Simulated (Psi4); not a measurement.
# HF/cc-pVDZ-DK (sfX2C, sweep point 1) run of SiHF (SMILES F[SiH])

What is the energy change on altering one bond length of SiHF at HF/cc-pVDZ-DK (sfX2C, sweep point 1)? 

The results are computed with Psi4 1.11.

## 1. The system as given

SiHF: 3 atoms, total charge 0, spin state singlet. SMILES: `F[SiH]`. The shape is that of a PBE0-D4/def2-TZVP optimisation.

Bond lengths: F1–Si2 1.612 Å, Si2–H3 1.541 Å. Angles: F1–Si2–H3 96.3°.

## 2. The energy at HF/cc-pVDZ-DK (sfX2C, sweep point 1)

File calc.py:

```python
import psi4

psi4.set_memory(1600000000)
psi4.set_num_threads(1)
psi4.core.set_output_file('output.dat', False)

molecule = psi4.geometry("""
0 1
F     -1.090200     0.024400    -0.602300
Si     0.186800     0.629400     0.173800
H      0.892400    -0.718600     0.415300
units angstrom
symmetry c1
""")

psi4.set_options({
    'basis': 'cc-pVDZ-DK',
    'puream': True,
    'scf_type': 'pk',
    'relativistic': 'x2c',
})

e_tot = psi4.energy('hf')
print(f'total energy {e_tot:.8f} hartree = {e_tot * 27.211386:.5f} eV')
```

On the command line:

```
python calc.py
```

output.dat:

```text
Relativistic analytic gradients are not implemented yet, re-routing to finite differences.

   => Loading Basis Set <=

    Name: CC-PVDZ-DK
    Role: ORBITAL
    Keyword: BASIS

         ---------------------------------------------------------
                                   SCF
                              RHF Reference
                        1 Threads,   1525 MiB Core
         ---------------------------------------------------------

  ==> Geometry <==

    Molecular point group: c1
    Full point group: Cs

    Geometry (in Angstrom), charge = 0, multiplicity = 1:

       Center              X                  Y                   Z               Mass
    ------------   -----------------  -----------------  -----------------  -----------------
         F           -0.917392321951    -0.338738130443    -0.000000000000    18.998403162730
         SI           0.575788968472     0.269122745029     0.000000000000    27.976926534650
         H            1.309933250498    -1.085251569246     0.000000000000     1.007825032230

  Running in c1 symmetry.

  Rotational constants: A =      7.46574  B =      0.55951  C =      0.52051 [cm^-1]
  Rotational constants: A = 223817.26875  B =  16773.80353  C =  15604.34832 [MHz]
  Nuclear repulsion =   48.194575348987868

  Charge       = 0
  Multiplicity = 1
  Electrons    = 24
  Nalpha       = 12
  Nbeta        = 12

  ==> Algorithm <==

  SCF Algorithm Type is PK.
  DIIS enabled.
  MOM disabled.
  Fractional occupation disabled.
  Guess Type is SAD.
  Energy threshold   = 1.00e-06
  Density threshold  = 1.00e-06
  Integral threshold = 1.00e-12

  ==> Primary Basis <==

  Basis Set: CC-PVDZ-DK
    Blend: CC-PVDZ-DK
    Number of shells: 17
    Number of basis functions: 37
    Number of Cartesian functions: 39
    Spherical Harmonics?: true
    Max angular momentum: 2

   => Loading Basis Set <=

    Name: (CC-PVDZ-DK AUX)
    Role: DECON
    Keyword: BASIS_RELATIVISTIC

  ==> Integral Setup <==

  Using in-core PK algorithm.
   Calculation information:
      Number of atoms:                   3
      Number of AO shells:              17
      Number of primitives:             77
      Number of atomic orbitals:        39
      Number of basis functions:        37

      Integral cutoff                 1.00e-12
      Number of threads:                 1

  Performing in-core PK
  Using 494912 doubles for integral storage.
  We computed 11781 shell quartets total.
  Whereas there are 11781 unique shell quartets.

  ==> DiskJK: Disk-Based J/K Matrices <==

    J tasked:                  Yes
    K tasked:                  Yes
    wK tasked:                  No
    Memory [MiB]:             1144
    Schwarz Cutoff:          1E-12

 OEINTS: Using relativistic (X2C) overlap, kinetic, and potential integrals.
         ------------------------------------------------------------
         Spin-Free X2C Integrals at the One-Electron Level (SFX2C-1e)
         ------------------------------------------------------------

  ==> X2C Options <==

    Computational Basis: CC-PVDZ-DK
    X2C Basis: (CC-PVDZ-DK AUX)
    The X2C Hamiltonian will be computed in the X2C Basis

    Comparing only 37 out of 74 elements of H_Dirac

    The 1-norm of |H_X2C - H_Dirac| is: 43.481219934265

    WARNING: The X2C and Dirac Hamiltonians have substatially different eigenvalues!
             This is probably caused by the recontraction of the basis set.

  Minimum eigenvalue in the overlap matrix is 3.4789688234E-02.
  Reciprocal condition number of the overlap matrix is 1.1008677133E-02.
    Using symmetric orthogonalization.

  ==> Pre-Iterations <==

  SCF Guess: Superposition of Atomic Densities via on-the-fly atomic UHF (no occupation information).

   -------------------------
    Irrep   Nso     Nmo
   -------------------------
     A         37      37
   -------------------------
    Total      37      37
   -------------------------

  ==> Iterations <==

                        Total Energy        Delta E     RMS |[F,P]|

   @RHF iter SAD:  -388.87628386957681   -3.88876e+02   0.00000e+00
   @RHF iter   1:  -389.60431091611133   -7.28027e-01   7.62039e-03 DIIS/ADIIS
   @RHF iter   2:  -389.62433249273977   -2.00216e-02   5.13305e-03 DIIS/ADIIS
   @RHF iter   3:  -389.63534307921003   -1.10106e-02   3.79572e-04 DIIS/ADIIS
   @RHF iter   4:  -389.63549834093175   -1.55262e-04   5.15271e-05 DIIS
   @RHF iter   5:  -389.63550270201176   -4.36108e-06   1.09110e-05 DIIS
   @RHF iter   6:  -389.63550291978908   -2.17777e-07   1.92021e-06 DIIS
   @RHF iter   7:  -389.63550292656527   -6.77619e-09   4.73909e-07 DIIS
  Energy and wave function converged.

  ==> Post-Iterations <==

    Orbital Energies [Eh]
    ---------------------

    Doubly Occupied:

       1A    -69.012628     2A    -26.313726     3A     -6.215847
       4A     -4.291220     5A     -4.290796     6A     -4.287850
       7A     -1.589850     8A     -0.753470     9A     -0.666042
      10A     -0.648507    11A     -0.561269    12A     -0.350484

    Virtual:

      13A      0.025373    14A      0.134101    15A      0.210274
      16A      0.377552    17A      0.437606    18A      0.462834
      19A      0.517243    20A      0.532968    21A      0.588262
      22A      0.601242    23A      0.612944    24A      0.792318
      25A      1.014837    26A      1.561642    27A      1.565600
      28A      1.586813    29A      1.675897    30A      1.718713
      31A      2.144782    32A      2.545444    33A      3.983340
      34A      3.985914    35A      4.030261    36A      4.055602
      37A      4.248458

    Final Occupation by Irrep:
              A
    DOCC [    12 ]
    NA   [    12 ]
    NB   [    12 ]

  @RHF Final Energy:  -389.63550292656527

   => Energetics <=

    Nuclear Repulsion Energy =             48.1945753489878683
    One-Electron Energy =                -637.6967534235203630
    Two-Electron Energy =                 199.8666751479672428
    Total Energy =                       -389.6355029265652092

Computation Completed

Properties will be evaluated at   0.000000,   0.000000,   0.000000 [a0]

Properties computed using the SCF density matrix

 Multipole Moments:

 ------------------------------------------------------------------------------------
     Multipole            Electronic (a.u.)      Nuclear  (a.u.)        Total (a.u.)
 ------------------------------------------------------------------------------------

 L = 1.  Multiply by 2.5417464519 to convert [e a0] to [Debye]
 Dipole X            :         -1.6026160            2.1060013            0.5033854
 Dipole Y            :          0.8273279           -0.6919729            0.1353549
 Dipole Z            :          0.0000000            0.0000000            0.0000000
 Magnitude           :                                                    0.5212656

 ------------------------------------------------------------------------------------

	total time  =          1 seconds =       0.02 minutes
```

Standard output:

```text
total energy -389.63550293 hartree = -10602.52207 eV
```

Wall time 2.2 s (1 thread of AMD EPYC 7R43 (Zen 3), shared host); peak memory 0.28 GiB.

## 3. The distorted shape

File run.py:

```python
import psi4

psi4.set_memory(1600000000)
psi4.set_num_threads(1)
psi4.core.set_output_file('output.dat', False)

mol = psi4.geometry("""
0 1
F     -1.231338     0.294034    -0.650606
Si     0.045662     0.899034     0.125494
H      0.892400    -0.718600     0.415300
units angstrom
symmetry c1
""")

psi4.set_options(dict(puream=True, scf_type='pk', relativistic='x2c'))

e, wfn = psi4.energy("scf/cc-pVDZ-DK", molecule=mol, return_wfn=True)
print(f'total energy {e:.8f} hartree = {e * 27.211386:.5f} eV')
for k, v in sorted(psi4.core.scalar_variables().items()):
    print(f'{k:45s} {v:18.10f}')
```

On the command line:

```
python run.py
```

output.dat:

```text
Relativistic analytic gradients are not implemented yet, re-routing to finite differences.

   => Loading Basis Set <=

    Name: CC-PVDZ-DK
    Role: ORBITAL
    Keyword: BASIS

         ---------------------------------------------------------
                                   SCF
                              RHF Reference
                        1 Threads,   1525 MiB Core
         ---------------------------------------------------------

  ==> Geometry <==

    Molecular point group: c1
    Full point group: Cs

    Geometry (in Angstrom), charge = 0, multiplicity = 1:

       Center              X                  Y                   Z               Mass
    ------------   -----------------  -----------------  -----------------  -----------------
         F           -0.920476665555    -0.333048034453     0.000000000000    18.998403162730
         SI           0.572704622713     0.274812846313    -0.000000000000    27.976926534650
         H            1.453696417087    -1.350470505747    -0.000000000000     1.007825032230

  Running in c1 symmetry.

  Rotational constants: A =      5.19982  B =      0.55785  C =      0.50380 [cm^-1]
  Rotational constants: A = 155886.72050  B =  16723.81071  C =  15103.48173 [MHz]
  Nuclear repulsion =   47.209408746741744

  Charge       = 0
  Multiplicity = 1
  Electrons    = 24
  Nalpha       = 12
  Nbeta        = 12

  ==> Algorithm <==

  SCF Algorithm Type is PK.
  DIIS enabled.
  MOM disabled.
  Fractional occupation disabled.
  Guess Type is SAD.
  Energy threshold   = 1.00e-06
  Density threshold  = 1.00e-06
  Integral threshold = 1.00e-12

  ==> Primary Basis <==

  Basis Set: CC-PVDZ-DK
    Blend: CC-PVDZ-DK
    Number of shells: 17
    Number of basis functions: 37
    Number of Cartesian functions: 39
    Spherical Harmonics?: true
    Max angular momentum: 2

   => Loading Basis Set <=

    Name: (CC-PVDZ-DK AUX)
    Role: DECON
    Keyword: BASIS_RELATIVISTIC

  ==> Integral Setup <==

  Using in-core PK algorithm.
   Calculation information:
      Number of atoms:                   3
      Number of AO shells:              17
      Number of primitives:             77
      Number of atomic orbitals:        39
      Number of basis functions:        37

      Integral cutoff                 1.00e-12
      Number of threads:                 1

  Performing in-core PK
  Using 494912 doubles for integral storage.
  We computed 11781 shell quartets total.
  Whereas there are 11781 unique shell quartets.

  ==> DiskJK: Disk-Based J/K Matrices <==

    J tasked:                  Yes
    K tasked:                  Yes
    wK tasked:                  No
    Memory [MiB]:             1144
    Schwarz Cutoff:          1E-12

 OEINTS: Using relativistic (X2C) overlap, kinetic, and potential integrals.
         ------------------------------------------------------------
         Spin-Free X2C Integrals at the One-Electron Level (SFX2C-1e)
         ------------------------------------------------------------

  ==> X2C Options <==

    Computational Basis: CC-PVDZ-DK
    X2C Basis: (CC-PVDZ-DK AUX)
    The X2C Hamiltonian will be computed in the X2C Basis

    Comparing only 37 out of 74 elements of H_Dirac

    The 1-norm of |H_X2C - H_Dirac| is: 45.652974640012

    WARNING: The X2C and Dirac Hamiltonians have substatially different eigenvalues!
             This is probably caused by the recontraction of the basis set.

  Minimum eigenvalue in the overlap matrix is 4.7492495465E-02.
  Reciprocal condition number of the overlap matrix is 1.6092873378E-02.
    Using symmetric orthogonalization.

  ==> Pre-Iterations <==

  SCF Guess: Superposition of Atomic Densities via on-the-fly atomic UHF (no occupation information).

   -------------------------
    Irrep   Nso     Nmo
   -------------------------
     A         37      37
   -------------------------
    Total      37      37
   -------------------------

  ==> Iterations <==

                        Total Energy        Delta E     RMS |[F,P]|

   @RHF iter SAD:  -388.78317784754881   -3.88783e+02   0.00000e+00
   @RHF iter   1:  -389.58526339634977   -8.02086e-01   7.63396e-03 DIIS/ADIIS
   @RHF iter   2:  -389.60481382658338   -1.95504e-02   5.22981e-03 DIIS/ADIIS
   @RHF iter   3:  -389.61624073915931   -1.14269e-02   3.61635e-04 DIIS/ADIIS
   @RHF iter   4:  -389.61638476227938   -1.44023e-04   5.60329e-05 DIIS
   @RHF iter   5:  -389.61638976082531   -4.99855e-06   1.26588e-05 DIIS
   @RHF iter   6:  -389.61639008037395   -3.19549e-07   2.49137e-06 DIIS
   @RHF iter   7:  -389.61639009397038   -1.35964e-08   5.89769e-07 DIIS
  Energy and wave function converged.

  ==> Post-Iterations <==

    Orbital Energies [Eh]
    ---------------------

    Doubly Occupied:

       1A    -69.040450     2A    -26.325477     3A     -6.239349
       4A     -4.314316     5A     -4.313838     6A     -4.310637
       7A     -1.600570     8A     -0.757099     9A     -0.671465
      10A     -0.658795    11A     -0.526088    12A     -0.347912

    Virtual:

      13A      0.018087    14A      0.119449    15A      0.169225
      16A      0.399549    17A      0.437439    18A      0.453717
      19A      0.513980    20A      0.524233    21A      0.585698
      22A      0.591246    23A      0.597556    24A      0.748994
      25A      0.903862    26A      1.549957    27A      1.550174
      28A      1.572499    29A      1.627540    30A      1.658050
      31A      1.970032    32A      2.525859    33A      3.972459
      34A      3.974144    35A      4.019563    36A      4.029814
      37A      4.234529

    Final Occupation by Irrep:
              A
    DOCC [    12 ]
    NA   [    12 ]
    NB   [    12 ]

  @RHF Final Energy:  -389.61639009397038

   => Energetics <=

    Nuclear Repulsion Energy =             47.2094087467417438
    One-Electron Energy =                -635.4395780013351214
    Two-Electron Energy =                 198.6137791606230678
    Total Energy =                       -389.6163900939703808

Computation Completed

Properties will be evaluated at   0.000000,   0.000000,   0.000000 [a0]

Properties computed using the SCF density matrix

 Multipole Moments:

 ------------------------------------------------------------------------------------
     Multipole            Electronic (a.u.)      Nuclear  (a.u.)        Total (a.u.)
 ------------------------------------------------------------------------------------

 L = 1.  Multiply by 2.5417464519 to convert [e a0] to [Debye]
 Dipole X            :         -1.9254836            2.2436173            0.3181337
 Dipole Y            :          1.4509045           -0.9458513            0.5050532
 Dipole Z            :         -0.0000000           -0.0000000           -0.0000000
 Magnitude           :                                                    0.5968985

 ------------------------------------------------------------------------------------

	total time  =          1 seconds =       0.02 minutes
```

Standard output:

```text
total energy -389.61639009 hartree = -10602.00198 eV
CURRENT ENERGY                                   -389.6163900940
CURRENT REFERENCE ENERGY                         -389.6163900940
DD SOLVATION ENERGY                                 0.0000000000
HF KINETIC ENERGY                                 390.8694966072
HF POTENTIAL ENERGY                              -780.4858867012
HF TOTAL ENERGY                                  -389.6163900940
HF VIRIAL RATIO                                     1.9967940540
NUCLEAR REPULSION ENERGY                           47.2094087467
ONE-ELECTRON ENERGY                              -635.4395780013
PCM POLARIZATION ENERGY                             0.0000000000
PE ENERGY                                           0.0000000000
SCF ITERATION ENERGY                             -389.6163900940
SCF ITERATIONS                                      7.0000000000
SCF TOTAL ENERGY                                 -389.6163900940
TWO-ELECTRON ENERGY                               198.6137791606
```

Wall time 2.2 s (1 thread of AMD EPYC 7R43 (Zen 3), shared host); peak memory 0.28 GiB.

## 4. What came out

Level: HF/cc-pVDZ-DK (sfX2C, sweep point 1).

| quantity | value |
| --- | --- |
| first shape: total energy | -389.63550 Eh |
| first shape: dipole moment | 1.32 D |
| first shape: HOMO energy | -9.54 eV |
| first shape: LUMO energy | 0.69 eV |
| first shape: HOMO–LUMO gap | 10.23 eV |
| distorted shape: total energy | -389.61639 Eh |
| distorted shape: dipole moment | 1.52 D |
| distorted shape: HOMO energy | -9.47 eV |
| distorted shape: LUMO energy | 0.49 eV |
| distorted shape: HOMO–LUMO gap | 9.96 eV |
| energy change with the Si2–H3 bond stretched from 1.541 to 1.849 Å | 0.520 eV |

With the Si2–H3 bond stretched from 1.541 to 1.849 Å the energy rises by 0.52 eV (12.0 kcal/mol). The first shape isn't relaxed at this level, so the change isn't measured from a minimum.
